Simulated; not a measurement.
# Structure relaxation of Y3Ru

These are results of DFT PBE, scalar-relativistic, plane waves, PAW, not measurements. Cutoff 420 eV, Γ-centred k mesh, Gaussian smearing, no spin polarisation in the final step.

The start puts Y3Ru on the Ni3Sn (D0_19) structure type (P6_3/mmc, No. 194), with Ru in place of Sn, Y in place of Ni, at a guessed volume.

```xyz
8
Lattice="6.7832 0.0000 0.0000 -3.3916 5.8744 0.0000 0.0000 0.0000 5.4446" Properties=species:S:1:pos:R:3 pbc="T T T"
Y     3.3916    3.9124    1.3611
Y    -1.6924    4.8934    4.0834
Y     1.6992    0.9810    1.3611
Y     0.0000    1.9621    4.0834
Y     5.0840    0.9810    1.3611
Y     1.6924    4.8934    4.0834
Ru    0.0000    3.9163    1.3611
Ru    3.3916    1.9581    4.0834
```

Steps on the 3×3×4 mesh (8 atoms). 6 of 6 steps are shown, and the free energy counts from the last. Trial steps that were taken back and renewals of the plane-wave basis can be among the rows.

| step | ΔF (meV/atom) | V (Å³/atom) | P (GPa) | largest force component (eV/Å) |
| --- | --- | --- | --- | --- |
| 1 | 108.1 | 27.12 | -4.34 | 1.130 |
| 2 | 70.6 | 24.56 | 1.53 | 1.337 |
| 3 | 7.7 | 24.85 | 0.22 | 0.140 |
| 4 | 3.6 | 24.89 | 0.20 | 0.092 |
| 5 | -0.2 | 25.05 | 0.23 | 0.007 |
| 6 | 0.0 | 25.05 | 0.23 | 0.007 |

A final relaxation ran on a 6×6×8 mesh. The relaxed crystal, P6_3/mmc (No. 194):

```cif
data_structure
_symmetry_space_group_name_H-M 'P6_3/mmc'
_symmetry_Int_Tables_number 194
_cell_length_a 7.1684
_cell_length_b 7.1684
_cell_length_c 4.6025
_cell_angle_alpha 90.000
_cell_angle_beta 90.000
_cell_angle_gamma 120.000
_cell_volume 204.82
loop_
_atom_site_label
_atom_site_type_symbol
_atom_site_symmetry_multiplicity
_atom_site_Wyckoff_symbol
_atom_site_fract_x
_atom_site_fract_y
_atom_site_fract_z
_atom_site_occupancy
Y1 Y 6 h 0.81581 0.63162 0.25000 1
Ru1 Ru 2 c 0.33333 0.66667 0.25000 1
```

| Property | Result |
| --- | --- |
| Volume per atom | 25.60 Å³ |
| Density | 5.96 g/cm³ |
| Energy over the elements | 0.01 eV/atom |
| Gap on the 6×6×8 mesh | 0 eV (a metal) |

Formation energies are uncorrected and refer to the elements' standard structures at the same level.

The final run used a 6×6×8 mesh on its 8-atom cell and 0.10 eV smearing. For metals, differences of a few meV/atom aren't resolved.

Symmetry constrained the relaxation, so the result can be a saddle point.

Cost: 3 runs of about 4.6 core-minutes in all, on Arm Neoverse V2 (shared hosts).